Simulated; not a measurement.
Input file:

```yaml
crystal:
  periodic: [false, false, false]
  atoms:
    - {symbol: N, position_ang: [0.000000, 0.000000, 0.207233]}
    - {symbol: Mg, position_ang: [0.000000, 0.000000, -1.674467]}
    - {symbol: H, position_ang: [0.000000, 0.000000, 1.467233]}
basis:
  gaussian: {orbitals: 6-31G}
magnetization: {spin_polarized: false, initial_magnetization: 2}
correlation: {method: sc_nevpt2, electrons: valence}
scf: {lower_state_search: off}
```

```sh
$ dft run in.yaml --threads 1 --pin off --events-out ev --progress --plain --max-ram 2393MiB
```

Problem. One thing in this input was set wrong on purpose, beside settings that are merely unusual. What is the gravest fault, and what does the program do?

Solution. Method needs an active space. How the run ends: refused.
```
Error: this correlation method needs an active space: name one as the reference
```

The CCSD(T)/6-31G run behind this (3 atoms in its input) lasted 0.03 s of wall time on one thread of Arm Neoverse V1. The host was shared with other jobs. The program was a development build.
